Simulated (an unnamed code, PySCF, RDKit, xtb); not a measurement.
**Solving CHClSi+, step by step**

Given the formula CHClSi+ (charge +1, odd number of electrons) and nothing else, which arrangement of the atoms is the most stable in the gas at 1000 K, and what are its properties?

Plan: many cheap relaxations first (GFN2-xTB), then density-functional screening, relaxation at PBE0-D3(BJ)/pcseg-1, vibrations and a final energy. The numbers are computed, not measured.

6 further runs of the same task are left out: 6 set aside as unsound or not needed.

### 1 Candidates

All bonding patterns within simple valence rules are listed by program: one Lewis structure each, at most two rings and one unusual centre or charged pair. O–O, O–halogen and N–halogen bonds and N–N–N chains are not drawn. That gives 2 candidates.

```csv
label,SMILES,spin
c262,[SiH+]=[C]Cl,doublet
c723,[CH]=[Si+]Cl,doublet
```

Candidates are built by distance geometry, with a force field where one applies, in up to four conformers (letters a to d). 16 starts with atoms placed at random are added, to find patterns that the rules miss.

### 2 Cheap relaxation of all starts

All 20 starts are relaxed the same way. One of them, c465 (atoms placed at random), in full:

Input file start.xyz:

```xyz
4
c465
C      0.589580     1.349250    -1.004250
Cl    -1.046780     0.928550     0.761260
Si    -1.417980    -0.899700    -0.552010
H      0.035650    -1.226930    -0.803530
```

The run is started by

```console
$ xtb start.xyz --gfn 2 --opt --chrg 1 --uhf 1
```

Standard output, cut to the lines that bear on the results:

```text
* xtb version 6.7.1
[...]
          :  # basis functions                  25          :
[...]
          :  # electrons                        15          :
[...]
          :  Hamiltonian                  GFN2-xTB          :
[...]
          :  net charge                          1          :
          :  unpaired electrons                  1          :
[...]
   *** convergence criteria satisfied after 29 iterations ***
[...]
   *** GEOMETRY OPTIMIZATION CONVERGED AFTER 28 ITERATIONS ***
[...]
   *** convergence criteria satisfied after 3 iterations ***
[...]
         ::                     SUMMARY                     ::
         :::::::::::::::::::::::::::::::::::::::::::::::::::::
         :: total energy              -8.372125785619 Eh    ::
         :: gradient norm              0.000293610308 Eh/a0 ::
         :: HOMO-LUMO gap              1.547338926910 eV    ::
         ::.................................................::
         :: SCC energy                -8.413841120741 Eh    ::
         :: -> isotropic ES            0.109403757444 Eh    ::
         :: -> anisotropic ES         -0.013008117315 Eh    ::
         :: -> anisotropic XC         -0.010867712402 Eh    ::
         :: -> dispersion             -0.002088441279 Eh    ::
         :: repulsion energy           0.041715335122 Eh    ::
         :: add. restraining           0.000000000000 Eh    ::
         :: total charge               1.000000000000 e     ::
         :::::::::::::::::::::::::::::::::::::::::::::::::::::
[...]
         8        1.0000           -0.5835125             -15.8782 (HOMO)
         9                         -0.5266488             -14.3308 (LUMO)
[...]
     #   Z          covCN         q      C6AA      α(0)
     1   6 C        2.697    -0.032    28.781     8.780
     2  17 Cl       0.932     0.179    93.967    14.830
     3  14 Si       0.919     0.667   208.362    31.366
     4   1 H        0.924     0.185     1.175     1.695
[...]
     #   Z sym  total        # sym  WBO       # sym  WBO       # sym  WBO
 ---------------------------------------------------------------------------
     1   6 C    3.748 --     3 Si   1.439     2 Cl   1.393     4 H    0.915
     2  17 Cl   1.560 --     1 C    1.393     3 Si   0.156
     3  14 Si   1.634 --     1 C    1.439     2 Cl   0.156
     4   1 H    0.966 --     1 C    0.915
 ---------------------------------------------------------------------------
[...]
molecular dipole:
                 x           y           z       tot (Debye)
 q only:       -2.137      -0.763      -1.427
   full:       -1.950      -0.272      -1.033       5.652
molecular quadrupole (traceless):
[...]
          | TOTAL ENERGY               -8.372125785619 Eh   |
          | GRADIENT NORM               0.000293610308 Eh/α |
          | HOMO-LUMO GAP               1.547338926910 eV   |
           -------------------------------------------------
[...]
```

### 3 Distinct minima at GFN2-xTB

20 of the 20 relaxations converged; 16 ended on a minimum already found. 4 distinct structures remain:

```csv
label,start,SMILES after,spin,energy (kcal/mol),note
c723b,drawn and random,[CH]=[Si+]Cl,doublet,0.0,
c700,random,[Si][CH][Cl] ‡,doublet,4.6,
c024,random and drawn,[SiH+]=[C]Cl,doublet,23.0,
c341,random,[C][Cl].[SiH] ‡,doublet,90.5,loosely bound
```

‡ marks the bonded skeleton alone, with all bonds drawn single: no Lewis structure was assigned that passes a check against the bond lengths.

GFN2-xTB has no spin polarisation, so it can't rank spin states and is rough for open shells.

### 4 Single points on the low minima

A choice of the minima (the low ones first, few conformers of a pattern, up to a cap) and the lowest that fell apart get a single point at r2SCAN-D4/def2-SVP on the tight-binding geometry, and one at HF/STO-3G for comparison. The first, c723b:

Input file input.yaml:

```yaml
basis:
  gaussian: {orbitals: def2-SVP}
crystal:
  periodic: [false, false, false]
  atoms:
    - {symbol: C, position_ang: [0.297286, -0.097383, -0.210409]}
    - {symbol: Cl, position_ang: [0.351245, 3.452288, 0.479321]}
    - {symbol: Si, position_ang: [0.335614, 1.628261, -0.056222]}
    - {symbol: H, position_ang: [0.337839, -0.763318, -1.068698]}
total_charge: 1
magnetization: {spin_polarized: true, initial_magnetization: 1}
hamiltonian: {xc: {name: r2SCAN}, dispersion: d4}
scf: {lower_state_search: "off"}
output: {orbitals: {seedname: orbitals}}
```

The run is started by

```console
$ dft run input.yaml --threads 1 --pin off --max-ram 2610MiB --events-out events.jsonl --progress --plain --runs-dir runs
```

Standard output, cut to the lines that bear on the results:

```text
Warning: RAYON_NUM_THREADS=1 ignored (pool sized by the plan → 1); use --threads N
Functional definition: r2SCAN
  name "r2SCAN"
[...]
607 factors; their error is unknown
[...]
mean field -21431.84641844 eV, -787.6058288506 hartree, gradient 4.8e-6 eV, S^2 0.766645; 0 other end points of the search recorded, 0 dependent functions left out
reference -21431.84642576 eV, -787.6058291193 hartree; 19, 18 occupied and 36, 37 virtual orbitals, 607 factors
Total energy: -21431.86241881 eV, -787.6064168530 hartree
Checks for a lower state left out: stability, starts, cluster_reference, orbital_swaps, neighbouring_geometries, increment
```

It took 2.7 s on 1 thread of Intel Xeon Platinum 8259CL at 2.50GHz (Skylake/Cascade Lake), shared host.

Relative energies in kcal/mol, each column from its lowest structure that stays in one piece:

```csv
label,SMILES,spin,GFN2-xTB,HF/STO-3G,r2SCAN-D4/def2-SVP
c700,[Si][CH][Cl] ‡,doublet,4.6,0.0,0.0
c723b,[CH]=[Si+]Cl,doublet,0.0,47.8,25.4
c024,[SiH+]=[C]Cl,doublet,23.0,68.0,46.8
c341,[C][Cl].[SiH] ‡,doublet,90.5,112.3,101.4
```

‡ marks the bonded skeleton alone, with all bonds drawn single: no Lewis structure was assigned that passes a check against the bond lengths.

### 5 Refinement at PBE0-D3(BJ)/pcseg-1

3 candidates are relaxed at PBE0-D3(BJ)/pcseg-1 (chosen among the lowest in one piece). The first, c700:

Input file input.yaml:

```yaml
crystal:
  periodic: [false, false, false]
  atoms:
    - symbol: C
      position_ang: [0.002447, -0.435953, -0.173162]
    - symbol: Cl
      position_ang: [0.118418, -0.937624, -1.762195]
    - symbol: Si
      position_ang: [0.883243, 1.025804, 0.552660]
    - symbol: H
      position_ang: [-0.655898, -1.046907, 0.448977]
basis:
  gaussian:
    orbitals: pcseg-1.json
total_charge: 1
magnetization:
  spin_polarized: true
  initial_magnetization: 1
hamiltonian:
  xc: pbe0
  dispersion: d3bj
relax:
  f_tol: 0.003
```

The basis set pcseg-1 is read from a file made from the Basis Set Exchange's data (not shown).

The run is started by

```console
$ dft run input.yaml --threads 1 --pin off --max-ram 2610MiB --events-out events.jsonl --progress --plain --runs-dir runs
```

Standard output:

```text
Warning: RAYON_NUM_THREADS=1 ignored (pool sized by the plan → 1); use --threads N
The last accepted step is kept in runs//last_step.txt (removed where the run ends without a failure and the disk answers)
Functional definition: PBE0
  name "PBE0"
  parameter a = 0.25
  parameter kappa = 0.804
  parameter beta = 0.06672455060314922
  exchange = (1 - a)*pbe_x(kappa = kappa, mu = beta*pi^2/3) + a*exact_x
  correlation = pbe_c(beta = beta)
579 factors; integrals over basis functions are off by at most 1.8e-4 eV
mean field evaluation 1: about -21412.1228 eV, gradient 5.2e1 eV
mean field evaluation 2: about -21295.1534 eV, gradient 1.1e2 eV
mean field evaluation 4: about -21428.4541 eV, gradient 2.2e1 eV
mean field evaluation 8: about -21432.4612 eV, gradient 3.9e-1 eV
mean field evaluation 16: about -21432.4982 eV, gradient 1.2e-3 eV
mean field -21432.49821228 eV, -787.6297818324 hartree, gradient 4.9e-5 eV, S^2 0.753198; 2 other end points of the search recorded, 0 dependent functions left out
the calculation of the forces begins
reference -21432.49823759 eV, -787.6297827624 hartree; 19, 18 occupied and 36, 37 virtual orbitals, 579 factors
relax step   1: F+E_penalty+E_count = -21432.58446037 eV  Δ(F+E_penalty+E_count) = +0.000e0 eV  max|allowed force component| = 3.604e-1 eV/Å  Δτ_max = 0.0000 Å  (46 SCF iters, accepted)
these checks for a lower state are left out or cut short: starts, cluster_reference, orbital_swaps, neighbouring_geometries, increment
579 factors; integrals over basis functions are off by at most 1.8e-4 eV
mean field evaluation 32: about -21432.5031 eV, gradient 3.2e-3 eV
mean field -21432.50312776 eV, -787.6299624728 hartree, gradient 1.3e-5 eV, S^2 0.753183; 0 other end points of the search recorded, 0 dependent functions left out
the calculation of the forces begins
reference -21432.50315304 eV, -787.6299634017 hartree; 19, 18 occupied and 36, 37 virtual orbitals, 579 factors
relax step   2: F+E_penalty+E_count = -21432.58949977 eV  Δ(F+E_penalty+E_count) = -5.039e-3 eV  max|allowed force component| = 1.198e-1 eV/Å  Δτ_max = 0.0120 Å  (36 SCF iters, accepted)
these checks for a lower state are left out or cut short: starts, cluster_reference, orbital_swaps, neighbouring_geometries, increment
579 factors; integrals over basis functions are off by at most 1.8e-4 eV
mean field -21432.50341650 eV, -787.6299730839 hartree, gradient 2.0e-5 eV, S^2 0.753231; 0 other end points of the search recorded, 0 dependent functions left out
the calculation of the forces begins
reference -21432.50344174 eV, -787.6299740112 hartree; 19, 18 occupied and 36, 37 virtual orbitals, 579 factors
relax step   3: F+E_penalty+E_count = -21432.58996305 eV  Δ(F+E_penalty+E_count) = -4.633e-4 eV  max|allowed force component| = 2.493e-1 eV/Å  Δτ_max = 0.0258 Å  (40 SCF iters, accepted)
[... 5 lines left out ...]
relax step   4: F+E_penalty+E_count = -21432.59196513 eV  Δ(F+E_penalty+E_count) = -2.002e-3 eV  max|allowed force component| = 1.556e-1 eV/Å  Δτ_max = 0.0189 Å  (41 SCF iters, accepted)
[... 5 lines left out ...]
relax step   5: F+E_penalty+E_count = -21432.59240914 eV  Δ(F+E_penalty+E_count) = -4.440e-4 eV  max|allowed force component| = 1.505e-1 eV/Å  Δτ_max = 0.0037 Å  (33 SCF iters, accepted)
[... 5 lines left out ...]
relax step   6: F+E_penalty+E_count = -21432.59614237 eV  Δ(F+E_penalty+E_count) = -3.733e-3 eV  max|allowed force component| = 4.580e-2 eV/Å  Δτ_max = 0.0503 Å  (39 SCF iters, accepted)
[... 6 lines left out ...]
relax step   7: F+E_penalty+E_count = -21432.59639907 eV  Δ(F+E_penalty+E_count) = -2.567e-4 eV  max|allowed force component| = 4.304e-2 eV/Å  Δτ_max = 0.0148 Å  (38 SCF iters, accepted)
[... 5 lines left out ...]
relax step   8: F+E_penalty+E_count = -21432.59646246 eV  Δ(F+E_penalty+E_count) = -6.339e-5 eV  max|allowed force component| = 4.633e-2 eV/Å  Δτ_max = 0.0129 Å  (33 SCF iters, accepted)
[... 5 lines left out ...]
relax step   9: F+E_penalty+E_count = -21432.59651341 eV  Δ(F+E_penalty+E_count) = -5.095e-5 eV  max|allowed force component| = 8.637e-3 eV/Å  Δτ_max = 0.0059 Å  (33 SCF iters, accepted)
these checks for a lower state are left out or cut short: starts, cluster_reference, orbital_swaps, neighbouring_geometries, increment
579 factors; integrals over basis functions are off by at most 1.7e-4 eV
mean field -21432.50962607 eV, -787.6302012815 hartree, gradient 3.8e-5 eV, S^2 0.753252; 0 other end points of the search recorded, 0 dependent functions left out
the calculation of the forces begins
reference -21432.50965115 eV, -787.6302022028 hartree; 19, 18 occupied and 36, 37 virtual orbitals, 579 factors
relax step  10: F+E_penalty+E_count = -21432.59651640 eV  Δ(F+E_penalty+E_count) = -2.988e-6 eV  max|allowed force component| = 2.508e-4 eV/Å  Δτ_max = 0.0006 Å  (27 SCF iters, accepted)
579 factors; integrals over basis functions are off by at most 1.7e-4 eV
mean field evaluation 96: about -21432.5090 eV, gradient 2.2e-1 eV
mean field -21432.50962607 eV, -787.6302012815 hartree, gradient 3.8e-5 eV, S^2 0.753252; 3 other end points of the search recorded, 0 dependent functions left out
the calculation of the forces begins
reference -21432.50965115 eV, -787.6302022028 hartree; 19, 18 occupied and 36, 37 virtual orbitals, 579 factors
Total energy: -21432.59654147 eV, -787.6333953634 hartree
Atom 0 at    -0.027626    -0.452220    -0.115118 Å, force     0.000009     0.000055     0.000251 eV/Å
Atom 1 at     0.173393    -0.857024    -1.730423 Å, force     0.000039    -0.000009    -0.000186 eV/Å
Atom 2 at     0.900597     1.023494     0.458031 Å, force     0.000021     0.000019    -0.000058 eV/Å
Atom 3 at    -0.698155    -1.108929     0.453790 Å, force    -0.000069    -0.000066    -0.000008 eV/Å
Dipole moment:     0.093003     0.406367     0.678178 e Å
```

Wall time 31 s (1 thread of Intel Xeon Platinum 8259CL at 2.50GHz (Skylake/Cascade Lake), shared host).

Energy change by step (eV): 0.0000, -0.0050, -0.0055, -0.0075, -0.0079, -0.0117, -0.0119, -0.0120, -0.0121, -0.0121.

After the run. Bond lengths: C1–Cl2 1.677 Å, C1–Si3 1.835 Å, C1–H4 1.098 Å. Angles: Cl2–C1–Si3 115.7°, Cl2–C1–H4 115.3°, Si3–C1–H4 128.9°.

### 6 After refinement

```csv
label,spin,r2SCAN-D4/def2-SVP (kcal/mol),"PBE0-D3(BJ)/pcseg-1, relaxed (kcal/mol)",time
c700,doublet,0.0,0.0,31 s
c723b,doublet,25.4,18.4,31 s
c024,doublet,46.8,31.4,41 s
```

c700: Bond lengths: C1–Cl2 1.677 Å, C1–Si3 1.835 Å, C1–H4 1.098 Å. Angles: Cl2–C1–Si3 115.7°, Cl2–C1–H4 115.3°, Si3–C1–H4 128.9°.

c723b: Bond lengths: C1–Si3 1.767 Å, Cl2–Si3 1.972 Å, C1–H4 1.097 Å. Angles: C1–Si3–Cl2 123.1°, Si3–C1–H4 139.3°.

c024: Bond lengths: C1–Cl2 1.580 Å, C1–Si3 1.766 Å, Si3–H4 1.507 Å. Angles: Cl2–C1–Si3 160.8°, C1–Si3–H4 96.8°.

### 7 Vibrations and thermal terms

The lowest few in one piece go on as finalists. Harmonic vibrations at PBE0-D3(BJ)/pcseg-1 test each finalist and give the zero-point energy and the thermal terms. The first, c700:

Input file input.yaml:

```yaml
crystal:
  periodic: [false, false, false]
  atoms:
    - {symbol: C, position_ang: [-0.027626, -0.452220, -0.115118]}
    - {symbol: Cl, position_ang: [0.173393, -0.857024, -1.730423]}
    - {symbol: Si, position_ang: [0.900597, 1.023494, 0.458031]}
    - {symbol: H, position_ang: [-0.698155, -1.108929, 0.453790]}
basis:
  gaussian:
    orbitals: pcseg-1.json
total_charge: 1
magnetization:
  spin_polarized: true
  initial_magnetization: 1
hamiltonian:
  xc: pbe0
  dispersion: d3bj
scf:
  lower_state_search: off
phonons: {}
```

The basis set pcseg-1 is read from a file made from the Basis Set Exchange's data (not shown).

The run is started by

```console
$ dft run input.yaml --threads 1 --pin off --max-ram 2610MiB --events-out events.jsonl --progress --plain --runs-dir runs
```

Standard output, cut to the lines that bear on the results:

```text
Warning: RAYON_NUM_THREADS=1 ignored (pool sized by the plan → 1); use --threads N
[... 2 set-up lines as earlier in the session ...]
[...]
579 factors; integrals over basis functions are off by at most 1.7e-4 eV
[...]
mean field -21432.50962630 eV, -787.6302012897 hartree, gradient 2.2e-6 eV, S^2 0.753252; 0 other end points of the search recorded, 0 dependent functions left out
[...]
reference -21432.50965136 eV, -787.6302022106 hartree; 19, 18 occupied and 36, 37 virtual orbitals, 579 factors
[...]
579 factors; integrals over basis functions are off by at most 1.7e-4 eV
mean field -21432.50955649 eV, -787.6301987243 hartree, gradient 2.2e-6 eV, S^2 0.753249; 0 other end points of the search recorded, 0 dependent functions left out
[...]
reference -21432.50958154 eV, -787.6301996450 hartree; 19, 18 occupied and 36, 37 virtual orbitals, 579 factors
[...]
579 factors; integrals over basis functions are off by at most 1.7e-4 eV
[...]
579 factors; integrals over basis functions are off by at most 1.7e-4 eV
mean field -21432.50958670 eV, -787.6301998343 hartree, gradient 2.7e-6 eV, S^2 0.753250; 0 other end points of the search recorded, 0 dependent functions left out
[...]
reference -21432.50961176 eV, -787.6302007552 hartree; 19, 18 occupied and 36, 37 virtual orbitals, 579 factors
Total energy: -21432.59654168 eV, -787.6333953712 hartree
Atom 0 at    -0.027626    -0.452220    -0.115118 Å, force     0.000021     0.000058     0.000236 eV/Å
Atom 1 at     0.173393    -0.857024    -1.730423 Å, force     0.000039    -0.000004    -0.000177 eV/Å
Atom 2 at     0.900597     1.023494     0.458031 Å, force     0.000023     0.000024    -0.000064 eV/Å
Atom 3 at    -0.698155    -1.108929     0.453790 Å, force    -0.000084    -0.000078     0.000004 eV/Å
Dipole moment:     0.093003     0.406367     0.678179 e Å
Vibrations: 65.90 621.05 692.23 941.01 1215.95 3159.46 cm⁻¹, zero-point energy 0.415074 eV
Checks for a lower state left out: stability, starts, cluster_reference, orbital_swaps, neighbouring_geometries, increment
```

Wall time 41 s (1 thread of Intel Xeon Platinum 8259CL at 2.50GHz (Skylake/Cascade Lake), shared host).

### 8 Zero-point energy and free-energy terms

At 1000 K and 1 atm, ideal gas, rigid rotor and harmonic oscillator:

```csv
label,SMILES,spin,point group,lowest mode (cm⁻¹),zero-point (kcal/mol),G − E (kcal/mol)
c700,[Si][CH][Cl] ‡,doublet,Cs,66,9.6,-64.1
c723b,[CH]=[Si+]Cl,doublet,Cs,187,8.6,-64.2
c024,[SiH+]=[C]Cl,doublet,Cs,198,7.1,-65.8
```

‡ marks the bonded skeleton alone, with all bonds drawn single: no Lewis structure was assigned that passes a check against the bond lengths.

### 9 The final energy

Single points at CCSD(T)/def2-TZVP on the refined geometries decide the order.

c700, CCSD(T)/def2-TZVP:

Input file input.yaml:

```yaml
basis:
  gaussian: {orbitals: def2-TZVP}
crystal:
  periodic: [false, false, false]
  atoms:
    - {symbol: C, position_ang: [-0.027626, -0.452220, -0.115118]}
    - {symbol: Cl, position_ang: [0.173393, -0.857024, -1.730423]}
    - {symbol: Si, position_ang: [0.900597, 1.023494, 0.458031]}
    - {symbol: H, position_ang: [-0.698155, -1.108929, 0.453790]}
total_charge: 1
magnetization: {spin_polarized: true, initial_magnetization: 1}
correlation: {method: ccsd_t, frozen_orbitals: {Si: 5, H: 0, Cl: 5, C: 1}}
scf: {omitted_lower_state_checks: [cluster_reference]}
```

The run is started by

```console
$ dft run input.yaml --threads 1 --pin off --max-ram 2610MiB --events-out events.jsonl --progress --plain --runs-dir runs
```

Standard output, cut to the lines that bear on the results:

```text
Warning: RAYON_NUM_THREADS=1 ignored (pool sized by the plan → 1); use --threads N
Functional definition: HF
  name "HF"
[...]
685 factors; integrals over basis functions are off by at most 7.0e-4 eV
[...]
mean field -21403.20007259 eV, -786.5530950575 hartree, gradient 4.2e-6 eV, S^2 0.765858; 7 other end points of the search recorded, 0 dependent functions left out
11 core orbitals not correlated: weight in the atoms' cores, before any rotation towards them, 1.000 or more for the frozen orbitals, at most 0.000 for the correlated occupied ones
reference -21403.20007259 eV, -786.5530950575 hartree; 8, 7 occupied and 92, 93 virtual orbitals, 685 factors
second order -10.59602527 eV of doubles, -0.00000000 eV of singles
cycle   1  -11.24365777 eV  change   -6.5e-1 eV  update   9.7e-2
[...]
cycle  14  -11.72865234 eV  change   -1.1e-5 eV  update   9.2e-6
perturbative correction -0.56172201 eV, -0.0206429032 hartree
Total energy: -21415.49044694 eV, -787.0047579842 hartree
Checks for a lower state left out: cluster_reference
```

Wall time 35 s (1 thread of Intel Xeon Platinum 8259CL at 2.50GHz (Skylake/Cascade Lake), shared host); peak memory 0.77 GiB.

### 10 c723b at CCSD(T)/def2-TZVP

Input file input.yaml:

```yaml
crystal:
  periodic: [false, false, false]
  atoms:
    - symbol: C
      position_ang: [0.304171, 0.082641, -0.247673]
    - symbol: Cl
      position_ang: [0.323198, 3.206941, 0.777461]
    - symbol: Si
      position_ang: [0.380424, 1.810266, -0.612826]
    - symbol: H
      position_ang: [0.314190, -0.880000, -0.772970]
basis:
  gaussian:
    orbitals: def2-TZVP
total_charge: 1
magnetization:
  spin_polarized: true
  initial_magnetization: 1
correlation:
  method: ccsd_t
  frozen_orbitals: {Si: 5, H: 0, Cl: 5, C: 1}
scf:
  omitted_lower_state_checks: [cluster_reference]
```

The run is started by

```console
$ dft run input.yaml --threads 1 --pin off --max-ram 2610MiB --events-out events.jsonl --progress --plain --runs-dir runs
```

Standard output, cut to the lines that bear on the results:

```text
Warning: RAYON_NUM_THREADS=1 ignored (pool sized by the plan → 1); use --threads N
[... 2 set-up lines as earlier in the session ...]
[...]
683 factors; integrals over basis functions are off by at most 1.1e-3 eV
[...]
mean field -21403.35994996 eV, -786.5589704426 hartree, gradient 3.2e-6 eV, S^2 1.584001; 7 other end points of the search recorded, 0 dependent functions left out
11 core orbitals not correlated: weight in the atoms' cores, before any rotation towards them, 1.000 or more for the frozen orbitals, at most 0.000 for the correlated occupied ones
reference -21403.35994996 eV, -786.5589704426 hartree; 8, 7 occupied and 92, 93 virtual orbitals, 683 factors
second order -9.54235678 eV of doubles, -0.00000000 eV of singles
cycle   1  -10.28947584 eV  change   -7.5e-1 eV  update   8.6e-2
[...]
cycle  17  -10.84139745 eV  change   -8.5e-6 eV  update   1.2e-5
perturbative correction -0.56034360 eV, -0.0205922475 hartree
Total energy: -21414.76169102 eV, -786.9779766980 hartree
Checks for a lower state left out: cluster_reference
```

It took 31 s on 1 thread of Intel Xeon Platinum 8259CL at 2.50GHz (Skylake/Cascade Lake), shared host; peak memory 0.77 GiB.

The reference is strongly spin-contaminated for c723b (⟨S²⟩ 1.58), c024 (⟨S²⟩ 1.40), so the correlated energies there are unreliable.

[end of part 1 of 2]
